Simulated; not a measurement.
The Be1–H2 bond of BeH is stretched (multiplicity 2).


Cores are frozen in the correlated methods.

Codes used: the program with Gaussian orbitals. Values without a source in brackets are computed.

Energies above the point at 1.347 Å (the B3LYP-D3(BJ) bond length), FCI/cc-pVTZ (kcal/mol): 3.71 at 1.213 Å; 2.30 at 1.482 Å; 48.76 at 5.390 Å.

Q: Take the last value as the depth D of a Morse curve D(1 − e^(−a(R − R₀)))², fit a and R₀ to the two near points, and test it at 1.819 and 2.358 Å.

A: 
With D = 48.8, both near points (counted from the curve's value at 1.347 Å) are met by a = 1.81 Å⁻¹ and R₀ = 1.347 Å, so k = 2Da² = 320 kcal/(mol Å²). The curve then gives 16.1 and 34.4 kcal/mol; the level itself gives 18.5 and 42.2, so Morse is off by -2.5 and -7.8.
